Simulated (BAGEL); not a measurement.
**doublet [C3H4F2]+ at 5 levels**

Wanted: a comparison of 5 runs (UHF/3-21G, ROHF/6-31G*, UHF/6-31G*, ROHF/def2-SVP, UHF/def2-SVP) of doublet [C3H4F2]+. 

The results are computed with BAGEL 1.2.2.

1 further run of the same task is left out (set aside as unsound or not needed). Runs told in other sessions of the task aren't counted.

### 1 The system as given

[C3H4F2]+ has 9 atoms, charge +1, and is taken as a doublet. As SMILES of the parent species, `F/C=C/CF`. Geometry: relaxed at GFN2-xTB. This is one conformer, not always the lowest. That shape belongs to the parent species and isn't relaxed for this state.

Bond lengths: F1–C2 1.340 Å, C2–C3 1.319 Å, C3–C4 1.492 Å, C4–F5 1.370 Å, C2–H6 1.080 Å, C3–H7 1.079 Å, C4–H8 1.098 Å, C4–H9 1.097 Å. Some angles: F1–C2–C3 121.5°, C2–C3–C4 123.5°, C3–C4–F5 111.9°, F1–C2–H6 112.6°, C3–C2–H6 126.0°, C2–C3–H7 120.9°, C4–C3–H7 115.6°, C3–C4–H8 110.9°, C3–C4–H9 110.8°, F5–C4–H8 106.9°.

### 2 The energy at UHF/3-21G (density fitting with qzvpp-jkfit) (run 1)

input.json reads:

```json
{ "bagel" : [

{
  "title" : "molecule",
  "basis" : "3-21g",
  "df_basis" : "qzvpp-jkfit",
  "angstrom" : true,
  "geometry" : [
    { "atom" : "F", "xyz" : [    0.106490,    1.712920,    1.897720 ] },
    { "atom" : "C", "xyz" : [    0.084330,    1.141770,    0.685890 ] },
    { "atom" : "C", "xyz" : [   -0.028420,   -0.164490,    0.541730 ] },
    { "atom" : "C", "xyz" : [   -0.056610,   -0.846930,   -0.785020 ] },
    { "atom" : "F", "xyz" : [    0.055160,    0.043280,   -1.820550 ] },
    { "atom" : "H", "xyz" : [    0.169070,    1.862730,   -0.113280 ] },
    { "atom" : "H", "xyz" : [   -0.107530,   -0.812160,    1.401370 ] },
    { "atom" : "H", "xyz" : [   -1.001940,   -1.385880,   -0.928350 ] },
    { "atom" : "H", "xyz" : [    0.779440,   -1.551250,   -0.879520 ] }
  ]
},
{
  "title" : "uhf",
  "charge" : 1,
  "nopen" : 1
},
{
  "title" : "print",
  "file" : "orbitals.molden",
  "orbitals" : true
}

]}
```

Run with:

```bash
BAGEL_NUM_THREADS=1 BAGEL input.json > input.out
```

Standard output:

```text
* using 1 threads per process

  ===============================================================
  ===============================================================

  *** Geometry ***

  { "atom" : "F", "xyz" : [      0.201237,      3.236950,      3.586171 ] },
  { "atom" : "C", "xyz" : [      0.159361,      2.157633,      1.296144 ] },
  { "atom" : "C", "xyz" : [     -0.053706,     -0.310841,      1.023721 ] },
  { "atom" : "C", "xyz" : [     -0.106977,     -1.600466,     -1.483473 ] },
  { "atom" : "F", "xyz" : [      0.104237,      0.081787,     -3.440341 ] },
  { "atom" : "H", "xyz" : [      0.319496,      3.520050,     -0.214068 ] },
  { "atom" : "H", "xyz" : [     -0.203202,     -1.534760,      2.648206 ] },
  { "atom" : "H", "xyz" : [     -1.893392,     -2.618934,     -1.754327 ] },
  { "atom" : "H", "xyz" : [      1.472928,     -2.931438,     -1.662052 ] },

  Number of auxiliary basis functions:      451

  Since a DF basis is specified, we compute 2- and 3-index integrals:
    o Being stored without compression. Storage requirement is 0.010 GB

  Number of basis functions:       53
  Number of electrons      :       40

    * METHOD: MOLECULE                             0.15

  *** Open-shell HF ***

  === Nuclear Repulsion ===
   168.0105793981

      * DIIS with orbital gradients will be used.

  === UHF iteration (3-21g) ===
      0       -312.54166745          0.05086926           0.07
      1       -312.66470910          0.03158001           0.07
      2       -312.69637447          0.02020629           0.07
      3       -312.71513371          0.00185912           0.07
      4       -312.71601187          0.00089536           0.07
      5       -312.71619706          0.00035639           0.07
      6       -312.71625275          0.00010877           0.07
      7       -312.71625812          0.00003561           0.07
      8       -312.71625921          0.00001652           0.07
      9       -312.71625954          0.00000848           0.07
     10       -312.71625964          0.00000509           0.07
     11       -312.71625965          0.00000246           0.07
     12       -312.71625966          0.00000085           0.07
     13       -312.71625966          0.00000031           0.07
     14       -312.71625966          0.00000018           0.07
     15       -312.71625966          0.00000009           0.06
     16       -312.71625966          0.00000005           0.07
     17       -312.71625966          0.00000003           0.07
     18       -312.71625966          0.00000002           0.06
     19       -312.71625966          0.00000001           0.07
    * SCF iteration converged.

    * S^2 (UHF) is 0.7548

    * Permanent dipole moment:
           (    0.103066,     0.875087,    -0.702453) a.u.

    * METHOD: UHF                                  1.47

    * METHOD: PRINT                                0.01

  ===============================================================
```

Wall time 1.8 s (1 thread of Arm Neoverse V2, shared host).

### 3 A single-point energy at ROHF/6-31G(d) (density fitting with qzvpp-jkfit, spherical functions) (run 2)

hf.json reads:

```json
{ "bagel": [

{
  "title": "molecule",
  "basis": "6-31gs.json",
  "df_basis": "qzvpp-jkfit",
  "angstrom": "true",
  "geometry": [
    { "atom": "F", "xyz": [    0.106490,    1.712920,    1.897720 ] },
    { "atom": "C", "xyz": [    0.084330,    1.141770,    0.685890 ] },
    { "atom": "C", "xyz": [   -0.028420,   -0.164490,    0.541730 ] },
    { "atom": "C", "xyz": [   -0.056610,   -0.846930,   -0.785020 ] },
    { "atom": "F", "xyz": [    0.055160,    0.043280,   -1.820550 ] },
    { "atom": "H", "xyz": [    0.169070,    1.862730,   -0.113280 ] },
    { "atom": "H", "xyz": [   -0.107530,   -0.812160,    1.401370 ] },
    { "atom": "H", "xyz": [   -1.001940,   -1.385880,   -0.928350 ] },
    { "atom": "H", "xyz": [    0.779440,   -1.551250,   -0.879520 ] }
  ]
},
{ "title": "rohf", "charge": 1, "nopen": 1 },
{ "title": "print", "file": "orbitals.molden", "orbitals": "true" }

]}
```

The basis set 6-31G* is read from a file made from the Basis Set Exchange's data (not shown).

Run with:

```bash
BAGEL_NUM_THREADS=1 BAGEL hf.json > hf.out
```

Standard output:

```text
* using 1 threads per process

  ===============================================================
  ===============================================================

  *** Geometry ***

  { "atom" : "F", "xyz" : [      0.201237,      3.236950,      3.586171 ] },
  { "atom" : "C", "xyz" : [      0.159361,      2.157633,      1.296144 ] },
  { "atom" : "C", "xyz" : [     -0.053706,     -0.310841,      1.023721 ] },
  { "atom" : "C", "xyz" : [     -0.106977,     -1.600466,     -1.483473 ] },
  { "atom" : "F", "xyz" : [      0.104237,      0.081787,     -3.440341 ] },
  { "atom" : "H", "xyz" : [      0.319496,      3.520050,     -0.214068 ] },
  { "atom" : "H", "xyz" : [     -0.203202,     -1.534760,      2.648206 ] },
  { "atom" : "H", "xyz" : [     -1.893392,     -2.618934,     -1.754327 ] },
  { "atom" : "H", "xyz" : [      1.472928,     -2.931438,     -1.662052 ] },

  Number of auxiliary basis functions:      451

  Since a DF basis is specified, we compute 2- and 3-index integrals:
    o Being stored without compression. Storage requirement is 0.022 GB

  Number of basis functions:       78
  Number of electrons      :       40

    * METHOD: MOLECULE                             0.20

  *** Open-shell HF ***

  === Nuclear Repulsion ===
   168.0105793981

      * DIIS with orbital gradients will be used.

  === ROHF iteration (6-31gs.json) ===
      0       -314.21505077          0.04237368           0.11
      1       -314.35623847          0.02696631           0.11
      2       -314.40070495          0.01772402           0.11
      3       -314.43293051          0.00158223           0.11
      4       -314.43389517          0.00068113           0.11
      5       -314.43407593          0.00027589           0.11
      6       -314.43411479          0.00007797           0.11
      7       -314.43412834          0.00002677           0.11
      8       -314.43412989          0.00000857           0.11
      9       -314.43413047          0.00000373           0.11
     10       -314.43413049          0.00000180           0.11
     11       -314.43413049          0.00000089           0.11
     12       -314.43413048          0.00000045           0.11
     13       -314.43413048          0.00000020           0.11
     14       -314.43413048          0.00000009           0.11
     15       -314.43413048          0.00000004           0.11
     16       -314.43413048          0.00000001           0.11
     17       -314.43413048          0.00000001           0.11
    * SCF iteration converged.

    * S^2 (ROHF) is 0.7500

    * Permanent dipole moment:
           (    0.095136,     0.794152,    -0.694336) a.u.

    * METHOD: ROHF                                 2.13

    * METHOD: PRINT                                0.01

  ===============================================================
```

It took 2.5 s on 1 thread of Arm Neoverse V2, shared host; peak memory 0.1 GiB.

Runs 3 to 4 aren't shown in full; the table further down has their settings and results.

### 4 A single-point energy at UHF/def2-SVP (density fitting with qzvpp-jkfit) (run 5)

input.json reads:

```json
{ "bagel": [

{
  "title": "molecule",
  "basis": "svp",
  "df_basis": "qzvpp-jkfit",
  "angstrom": true,
  "geometry": [
    { "atom": "F", "xyz": [    0.106490,    1.712920,    1.897720 ] },
    { "atom": "C", "xyz": [    0.084330,    1.141770,    0.685890 ] },
    { "atom": "C", "xyz": [   -0.028420,   -0.164490,    0.541730 ] },
    { "atom": "C", "xyz": [   -0.056610,   -0.846930,   -0.785020 ] },
    { "atom": "F", "xyz": [    0.055160,    0.043280,   -1.820550 ] },
    { "atom": "H", "xyz": [    0.169070,    1.862730,   -0.113280 ] },
    { "atom": "H", "xyz": [   -0.107530,   -0.812160,    1.401370 ] },
    { "atom": "H", "xyz": [   -1.001940,   -1.385880,   -0.928350 ] },
    { "atom": "H", "xyz": [    0.779440,   -1.551250,   -0.879520 ] }
  ]
},
{ "title": "uhf", "charge": 1, "nopen": 1 },
{ "title": "print", "file": "orbitals.molden", "orbitals": true }

]}
```

Run with:

```bash
BAGEL_NUM_THREADS=1 BAGEL input.json > input.out
```

Standard output:

```text
* using 1 threads per process

  ===============================================================
  ===============================================================

  *** Geometry ***

  { "atom" : "F", "xyz" : [      0.201237,      3.236950,      3.586171 ] },
  { "atom" : "C", "xyz" : [      0.159361,      2.157633,      1.296144 ] },
  { "atom" : "C", "xyz" : [     -0.053706,     -0.310841,      1.023721 ] },
  { "atom" : "C", "xyz" : [     -0.106977,     -1.600466,     -1.483473 ] },
  { "atom" : "F", "xyz" : [      0.104237,      0.081787,     -3.440341 ] },
  { "atom" : "H", "xyz" : [      0.319496,      3.520050,     -0.214068 ] },
  { "atom" : "H", "xyz" : [     -0.203202,     -1.534760,      2.648206 ] },
  { "atom" : "H", "xyz" : [     -1.893392,     -2.618934,     -1.754327 ] },
  { "atom" : "H", "xyz" : [      1.472928,     -2.931438,     -1.662052 ] },

  Number of auxiliary basis functions:      451

  Since a DF basis is specified, we compute 2- and 3-index integrals:
    o Being stored without compression. Storage requirement is 0.029 GB

  Number of basis functions:       90
  Number of electrons      :       40

    * METHOD: MOLECULE                             0.20

  *** Open-shell HF ***

  === Nuclear Repulsion ===
   168.0105793981

      * DIIS with orbital gradients will be used.

  === UHF iteration (svp) ===
      0       -313.98557857          0.03366085           0.13
      1       -314.12327864          0.02074191           0.13
      2       -314.16195503          0.01337908           0.13
      3       -314.18776527          0.00143452           0.13
      4       -314.18907868          0.00058981           0.13
      5       -314.18928921          0.00026893           0.13
      6       -314.18936826          0.00007134           0.13
      7       -314.18937346          0.00002698           0.13
      8       -314.18937477          0.00000898           0.13
      9       -314.18937521          0.00000442           0.13
     10       -314.18937532          0.00000278           0.13
     11       -314.18937535          0.00000132           0.13
     12       -314.18937536          0.00000062           0.13
     13       -314.18937536          0.00000024           0.13
     14       -314.18937536          0.00000011           0.14
     15       -314.18937536          0.00000007           0.13
     16       -314.18937536          0.00000004           0.14
     17       -314.18937536          0.00000002           0.13
     18       -314.18937536          0.00000001           0.13
     19       -314.18937536          0.00000001           0.13
    * SCF iteration converged.

    * S^2 (UHF) is 0.7552

    * Permanent dipole moment:
           (    0.100329,     0.852755,    -0.684005) a.u.

    * METHOD: UHF                                  2.77

    * METHOD: PRINT                                0.01

  ===============================================================
```

Wall time 3.3 s (1 thread of Arm Neoverse V2, shared host); peak memory 0.12 GiB.

### 5 All runs side by side

| run | level | energy (Eh) | ⟨S²⟩ | wall time |
| --- | --- | --- | --- | --- |
| 1 | UHF/3-21G (density fitting with qzvpp-jkfit) | -312.716260 | 0.755 | 1.8 s |
| 2 | ROHF/6-31G* (density fitting with qzvpp-jkfit, spherical functions) | -314.434130 | 0.750 | 2.5 s |
| 3 | UHF/6-31G* (density fitting with qzvpp-jkfit, spherical functions) | -314.436670 | 0.755 | 2.5 s |
| 4 | ROHF/def2-SVP (density fitting with qzvpp-jkfit) | -314.186837 | 0.750 | 2.9 s |
| 5 | UHF/def2-SVP (density fitting with qzvpp-jkfit) | -314.189375 | 0.755 | 3.3 s |

### 6 Summary of results

| quantity | value |
| --- | --- |
| run 5: total energy | -314.18938 Eh |
| run 5: ⟨S²⟩ | 0.755 |

Over the runs the total energy spans 46.815 eV. All runs together took 13 s, the longest 3.3 s.
